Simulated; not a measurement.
Program: an electronic-structure code.

The input (input.yaml):

```yaml
crystal:
  periodic: [false, false, false]
  atoms:
    - { symbol: C, position_ang: [-0.767309, 0.984623, 0.015003] }
    - { symbol: C, position_ang: [0.111426, -0.021397, 0.249031] }
    - { symbol: C, position_ang: [1.109919, -0.852142, 1.160226] }
    - { symbol: C, position_ang: [0.836811, -1.157741, -0.189575] }
    - { symbol: H, position_ang: [-1.260832, 1.1399, -0.962988] }
    - { symbol: H, position_ang: [-1.051925, 1.721029, 0.786872] }
    - { symbol: H, position_ang: [1.0219, -1.81427, -1.058558] }
total_charge: -1
basis:
  gaussian: { orbitals: STO-3G }
hamiltonian:
  xc: blyp
  dispersion: d4
md:
  timestep: 0.5
  n_steps: 25
  ensemble: nvt
  temperature: 400.0
  initial_velocities: maxwell_boltzmann
  seed: 31164
scf:
  lower_state_search: "off"
```

Launched with:

```bash
$ dft run input.yaml --threads 1 --pin off --max-ram 2048MiB --backend cpu --events-out ev --progress --plain --runs-dir out
```

**Question.** What does the program answer?

**Answer.** The input was rejected before any iteration.

```
Error: YAML parse error: error: line 20 column 13: unknown variant `nvt`, expected one of nve, nve_milne, nvt_langevin, nvt_nose_hoover, npt_langevin
  --> <input>:20:13
   |
18 |   timestep: 0.5
19 |   n_steps: 25
20 |   ensemble: nvt
   |             ^ unknown variant `nvt`, expected one of nve, nve_milne, nvt_langevin, nvt_nose_hoover, npt_langevin
21 |   temperature: 400.0
22 |   initial_velocities: maxwell_boltzmann
```

Timing: the BLYP-D4/STO-3G dynamics run behind this (7 atoms in its input) lasted 0.01 s of wall time on one thread of Arm Neoverse V2. The host was shared, so the time is rough. The program was a development build.
